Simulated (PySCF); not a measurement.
Spectrum to structure. Computed with TDDFT PBE0/def2-SVPD, vertical, gas phase, core orbitals frozen in the response in PySCF. Geometries: GFN2-xTB, one conformer each.

```csv
state,E (eV),f
S1,5.49,0.0064
S2,5.63,0.325
S3,6.11,0.0011
S4,6.79,0.0032
S5,7.27,0.043
S6,7.41,0.161
```

Triplets computed (Tamm–Dancoff): 3.44, 5.11 eV.

Question: Which structure fits? All have the formula C6H8.
A. `CC(CC#C)=C`
B. `C#C/C=C\CC`
C. `CC#CC1CC1`
D. `C/C=C\C1=CC1`

Answer: B. Its S1 lies at 5.49 eV; the nearest of the others has S1 at 5.03 eV. S1 is HOMO-1→LUMO (95%). Löwdin shares by element: HOMO carbon 86% or more; LUMO carbon 79% or more (atoms not listed hold the other 21%). At the same level the other candidates give, for their lowest levels:
- `C#CCC(=C)C`: 6.49 eV (f 0.004); 6.69 eV (f 0.055); 6.87 eV (f 0.048); 6.95 eV (f 0.007); 7.17 eV (f 0.142); T1 4.40 eV; HOMO -7.39, LUMO 0.17 eV
- `C/C=C\C1=CC1`: 5.03 eV (f 0.403); 5.66 eV (f 0.001); 6.18 eV (f 0.002); 6.62 eV (f 0.004); 6.71 eV (f 0.000); T1 2.81 eV; HOMO -6.33, LUMO -0.94 eV
- `CC#CC1CC1`: 6.22 eV (f 0.002); 6.46 eV (f 0.007); 6.63 eV (f 0.010); 6.80 eV (f 0.001); 6.84 eV (f 0.017); T1 5.31 eV; HOMO -6.76, LUMO 0.81 eV

The values belong to the conformer `[CH:1]#[C:2]/[CH:3]=[CH:4]\[CH2:5][CH3:6]`: C3–C4–C5–C6 122°.

Time and hardware: 4 timed runs behind this (TDDFT PBE0/def2-SVPD; inputs of 14 atoms) took 15 to 34 s of wall time each, on one thread of various Arm Neoverse and Intel Xeon processors. The hosts were shared with other jobs.
